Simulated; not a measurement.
Relaxing TlS₃

Computed with DFT PBE, scalar-relativistic, plane waves, PAW. Cutoff 420 eV, Γ-centred k mesh, Gaussian smearing, no spin polarisation in the final step.

The start puts TlS₃ on the Cu3Au (L1_2) structure type (Pm-3m, No. 221), with Tl in place of Au, S in place of Cu, at a guessed volume.

```yaml
crystal:
  lattice:
    - [4.48361, 0.00000, 0.00000]
    - [0.00000, 4.48361, 0.00000]
    - [0.00000, 0.00000, 4.48361]
  atoms:
    - { symbol: Tl, position: [0.00000, 0.00000, 0.00000] }
    - { symbol: S, position: [0.00000, 0.50000, 0.50000] }
    - { symbol: S, position: [0.50000, 0.00000, 0.50000] }
    - { symbol: S, position: [0.50000, 0.50000, 0.00000] }
```

Steps on the 10×10×10 mesh (4 atoms). 3 of 4 steps are shown, and the free energy counts from the last. Trial steps that were taken back and renewals of the plane-wave basis can be among the rows.

| step | ΔF (meV/atom) | V (Å³/atom) | P (GPa) |
| --- | --- | --- | --- |
| 1 | 27.9 | 22.53 | -3.86 |
| 2 | -0.2 | 20.50 | -0.15 |
| 4 | 0.0 | 20.43 | 0.03 |

A final relaxation ran on a 10×10×10 mesh. The relaxed crystal, Pm-3m (No. 221):

```cif
data_structure
_symmetry_space_group_name_H-M 'Pm-3m'
_symmetry_Int_Tables_number 221
_cell_length_a 4.3392
_cell_length_b 4.3392
_cell_length_c 4.3392
_cell_angle_alpha 90.000
_cell_angle_beta 90.000
_cell_angle_gamma 90.000
_cell_volume 81.70
loop_
_atom_site_label
_atom_site_type_symbol
_atom_site_symmetry_multiplicity
_atom_site_Wyckoff_symbol
_atom_site_fract_x
_atom_site_fract_y
_atom_site_fract_z
_atom_site_occupancy
Tl1 Tl 1 a 0.00000 0.00000 0.00000 1
S1 S 3 c 0.00000 0.50000 0.50000 1
```

For TlS₃, the volume per atom is 20.43 Å³, the density is 6.11 g/cm³ and the energy over the elements is 0.83 eV/atom. The gap on the 10×10×10 mesh is 0 eV (a metal).

Formation energies are uncorrected and refer to the elements' standard structures at the same level.

The final run used a 10×10×10 mesh on its 4-atom cell and 0.10 eV smearing. For metals, differences of a few meV/atom aren't resolved. Spin–orbit coupling is left out.

A structure relaxed within its symmetry needn't be a true minimum.

Cost: 3 runs of about 0.57 core-minutes in all, on Arm Neoverse V1 (shared hosts).